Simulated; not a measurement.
# Molecular dynamics of H$_{3}$OSi

Input file:

```yaml
crystal:
  periodic: [false, false, false]
  atoms:
    - { symbol: H, position_ang: [-1.1754, -0.8503, -0.208] }
    - { symbol: Si, position_ang: [0.0256, 0.3111, 0.1452] }
    - { symbol: O, position_ang: [-0.0801, -1.1333, -0.6119] }
    - { symbol: H, position_ang: [0.7838, 0.2634, 1.3905] }
    - { symbol: H, position_ang: [0.4462, 1.4092, -0.7157] }
magnetization:
  spin_polarized: true
  initial_magnetization: 1
basis:
  gaussian: { orbitals: cc-pVDZ }
hamiltonian:
  xc: revpbe
  dispersion: d4
md:
  timestep: 0.5
  n_steps: 150
  ensemble: nve
  temperature: 300.0
  initial_velocities: maxwell_boltzmann
  seed: 356222
```

Launched with:

```bash
$ dft run input.yaml --threads 1 --pin off --max-ram 2048MiB --backend cpu --events-out ev --progress --plain --runs-dir out
```

It starts from a rough guess of a transition structure, not a stationary point.

Output, in part (step lines, the closing report, with atoms numbered from 0):

```
md step     0: t =     0.00 fs  T =   300.0 K  F+E_penalty+E_count = -9969.17948903 eV  E_kin = 0.116334 eV  conserved = -9969.06315503 eV  (26 SCF iters)
[... lines left out ...]
Total energy: -9970.25120922 eV, -366.3999738597 hartree
Atom 0 at    -0.668689    -1.373491    -1.446308 Å, force     1.419617     0.875608     2.573178 eV/Å
Atom 1 at     0.011566     0.389256     0.174227 Å, force     1.575619    -0.797209    -1.670259 eV/Å
Atom 2 at    -0.131468    -1.213537    -0.546687 Å, force    -1.618833    -0.115267    -1.906619 eV/Å
Atom 3 at     1.221987     0.013170     1.082277 Å, force    -0.596443     0.342954     0.058241 eV/Å
Atom 4 at     0.707618     1.278560    -1.012985 Å, force    -0.779960    -0.306085     0.945459 eV/Å
Dipole moment:    -0.241078     0.067933    -0.174811 e Å
```

The steps, from the saved trajectory:

```json
{"time (fs)": "0.0", "T (K)": "300", "potential energy less start (eV)": "0.000", "conserved less start (meV/atom)": "0.00"}
{"time (fs)": "2.5", "T (K)": "1310", "potential energy less start (eV)": "-0.393", "conserved less start (meV/atom)": "-0.28"}
{"time (fs)": "5.0", "T (K)": "2254", "potential energy less start (eV)": "-0.761", "conserved less start (meV/atom)": "-0.69"}
{"time (fs)": "7.5", "T (K)": "3331", "potential energy less start (eV)": "-1.185", "conserved less start (meV/atom)": "-1.85"}
{"time (fs)": "10.0", "T (K)": "2247", "potential energy less start (eV)": "-0.756", "conserved less start (meV/atom)": "-0.12"}
{"time (fs)": "12.5", "T (K)": "2255", "potential energy less start (eV)": "-0.760", "conserved less start (meV/atom)": "-0.40"}
{"time (fs)": "15.0", "T (K)": "1940", "potential energy less start (eV)": "-0.640", "conserved less start (meV/atom)": "-0.80"}
{"time (fs)": "17.5", "T (K)": "1917", "potential energy less start (eV)": "-0.636", "conserved less start (meV/atom)": "-1.79"}
{"time (fs)": "20.0", "T (K)": "858", "potential energy less start (eV)": "-0.216", "conserved less start (meV/atom)": "0.13"}
{"time (fs)": "22.5", "T (K)": "1633", "potential energy less start (eV)": "-0.522", "conserved less start (meV/atom)": "-1.11"}
{"time (fs)": "25.0", "T (K)": "998", "potential energy less start (eV)": "-0.264", "conserved less start (meV/atom)": "1.27"}
{"time (fs)": "27.5", "T (K)": "2137", "potential energy less start (eV)": "-0.717", "conserved less start (meV/atom)": "-0.96"}
{"time (fs)": "30.0", "T (K)": "1674", "potential energy less start (eV)": "-0.533", "conserved less start (meV/atom)": "0.04"}
{"time (fs)": "32.5", "T (K)": "2440", "potential energy less start (eV)": "-0.840", "conserved less start (meV/atom)": "-2.04"}
{"time (fs)": "35.0", "T (K)": "2501", "potential energy less start (eV)": "-0.864", "conserved less start (meV/atom)": "-2.15"}
{"time (fs)": "37.5", "T (K)": "1523", "potential energy less start (eV)": "-0.474", "conserved less start (meV/atom)": "0.01"}
{"time (fs)": "40.0", "T (K)": "1985", "potential energy less start (eV)": "-0.655", "conserved less start (meV/atom)": "-0.43"}
{"time (fs)": "42.5", "T (K)": "2566", "potential energy less start (eV)": "-0.880", "conserved less start (meV/atom)": "-0.23"}
{"time (fs)": "45.0", "T (K)": "3163", "potential energy less start (eV)": "-1.117", "conserved less start (meV/atom)": "-1.46"}
{"time (fs)": "47.5", "T (K)": "2097", "potential energy less start (eV)": "-0.697", "conserved less start (meV/atom)": "-0.06"}
{"time (fs)": "50.0", "T (K)": "2311", "potential energy less start (eV)": "-0.783", "conserved less start (meV/atom)": "-0.56"}
{"time (fs)": "52.5", "T (K)": "1785", "potential energy less start (eV)": "-0.574", "conserved less start (meV/atom)": "0.25"}
{"time (fs)": "55.0", "T (K)": "2320", "potential energy less start (eV)": "-0.791", "conserved less start (meV/atom)": "-1.62"}
{"time (fs)": "57.5", "T (K)": "909", "potential energy less start (eV)": "-0.236", "conserved less start (meV/atom)": "0.12"}
{"time (fs)": "60.0", "T (K)": "1519", "potential energy less start (eV)": "-0.476", "conserved less start (meV/atom)": "-0.76"}
{"time (fs)": "62.5", "T (K)": "950", "potential energy less start (eV)": "-0.248", "conserved less start (meV/atom)": "0.74"}
{"time (fs)": "65.0", "T (K)": "1732", "potential energy less start (eV)": "-0.562", "conserved less start (meV/atom)": "-1.27"}
{"time (fs)": "67.5", "T (K)": "1200", "potential energy less start (eV)": "-0.348", "conserved less start (meV/atom)": "0.15"}
{"time (fs)": "70.0", "T (K)": "2643", "potential energy less start (eV)": "-0.916", "conserved less start (meV/atom)": "-1.55"}
{"time (fs)": "72.5", "T (K)": "2240", "potential energy less start (eV)": "-0.750", "conserved less start (meV/atom)": "0.53"}
{"time (fs)": "75.0", "T (K)": "3054", "potential energy less start (eV)": "-1.072", "conserved less start (meV/atom)": "-0.73"}
```

The run went to its last step. The conserved energy stayed within 2.2 meV per atom of its start (net change -0.73 meV per atom), so the integration is sound. The system heated up, since it started high on the potential surface and ran downhill. A run of 0.075 ps of so small a system gives no equilibrium averages.

The step under study would form H1–O3 and break H1–Si2. These pairs go: H1–O3 1.20 → 1.06 Å, H1–Si2 1.71 → 2.49 Å. In the last frame they stand as after the step (other bonds may differ from the relaxed reactants and products). It ends as one piece, H3OSi. Pairs count as bonded within 1.25 times the sum of covalent radii (0.12 Å more for H–H).

Last frame:

```xyz
5
Properties=species:S:1:pos:R:3
H -0.669 -1.373 -1.446
Si 0.012 0.389 0.174
O -0.132 -1.214 -0.547
H 1.222 0.013 1.082
H 0.708 1.279 -1.013
```

The run took 100 s on 1 CPU thread of a shared host.
